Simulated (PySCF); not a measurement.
Match each property card to its molecule.

Structures:
1. `[Na][Na]`
2. `CCn1cccn1`
3. `[F][Hf]([F])([F])[F]`

Card P (geometry PBE0-D3(BJ)/def2-SVP):
* Rotational constants A, B, C: 6.814, 2.045, 1.755 GHz
* Static isotropic polarisability (CAM-B3LYP/def2-SVPD): 71.7 au
* Dipole moment (CAM-B3LYP/def2-SVPD): 2.34 D
* Isotropic shieldings of nuclei other than C and H, by class (GIAO PBE/pcSseg-2): -77 (1 N), 14 (1 N) ppm
* Core binding energies (ΔSCF SCAN, pcX-2 on the ionised atom, pcseg-1 elsewhere, spin-free X2C): C1s 290.0, C1s 290.6, C1s 290.8, C1s 291.1, C1s 292.1, N1s 404.8, N1s 406.6 eV
* 13C chemical shifts (computed TMS as zero) by class (GIAO PBE/pcSseg-2): 144.7 (1 C), 130.5 (1 C), 111.3 (1 C), 52.8 (1 C), 18.5 (1 C) ppm

Card Q (geometry PBE0-D3(BJ)/def2-SVP):
* Rotational constant B (linear): 4.498 GHz
* Static isotropic polarisability (CAM-B3LYP/def2-SVPD): 234.5 au
* Strongest line among the 10 lowest singlet transitions (TDDFT CAM-B3LYP/def2-SVPD): S2/S3 at 2.65 eV (468 nm, f = 1.121 summed over these states)
* HOMO energy (CAM-B3LYP/def2-SVPD): -4.34 eV
* Vertical ionisation energy (ΔSCF CAM-B3LYP/def2-SVPD): 5.09 eV
* Dipole moment (CAM-B3LYP/def2-SVPD): 0.00 D

Card R (geometry PBE0-D3(BJ)/def2-SVP):
* Rotational constants A, B, C: 2.757, 2.755, 2.749 GHz
* Static isotropic polarisability (PBE0/def2-SVPD): 34.2 au
* Point group: Td
* Lowest triplet excitation (Tamm–Dancoff) (TDA PBE0/def2-SVPD): 9.13 eV
* HOMO energy (PBE0/def2-SVPD): -12.34 eV
* Dipole moment (PBE0/def2-SVPD): 0.00 D by symmetry (numerical residue 0.01 D)

Species are written as SMILES; each is one conformer at its optimised geometry, gas phase (atoms past krypton carry core potentials, spin–orbit coupling is left out); the electronic structure was computed with PySCF and density fitting. NMR classes are plain means over equivalent atoms (diastereotopic ones count apart unless rotation or inversion swaps them), as if these changed places fast.

Task: Which card belongs to which structure?

Result: P = 2, Q = 1, R = 3. What ties each card to its structure:
- 1 (card Q), Na2, monoisotopic mass 46.0 u, 2 heavy atoms: a linear rotor with B = 4.498 GHz, the highest such constant on the cards; polarisability 234.5 au for 22 electrons; a dipole under 0.05 D.
- 2 (card P), C5H8N2, monoisotopic mass 96.1 u, 7 heavy atoms: 5 C in 5 classes; core lines of C and N; the least shielded carbon (144.7 ppm) is an aromatic CH next to a ring nitrogen; an asymmetric top with C = 1.755 GHz, the lowest such constant on the cards; polarisability 71.7 au for 52 electrons; dipole 2.34 D.
- 3 (card R), HfF4, monoisotopic mass 255.9 u, 5 heavy atoms: point group Td; a spherical top (constants that symmetry makes equal differ by optimisation noise) with C = 2.749 GHz; polarisability 34.2 au for 108 electrons; a dipole under 0.05 D.

Time and hardware: 8 timed runs behind this (inputs of 2 to 15 atoms) took 1.4 s to 2.2 min of wall time each (median 56 s), on one thread of Intel Xeon Platinum 8488C (where recorded). Among them: TDDFT PBE0/def2-SVPD (5 atoms), 28 s; PBE0-D3(BJ)/def2-SVP geometry optimisation (3 runs, 2 to 15 atoms), 1.4 to 69 s each; TDDFT CAM-B3LYP/def2-SVPD (2 runs, 2 to 15 atoms), 1.6 s to 2.2 min each; PBE/pcSseg-2 NMR shielding (15 atoms), 89 s. The times give a sense of scale, and aren't a controlled comparison. Some hosts were shared, so the times are rough.
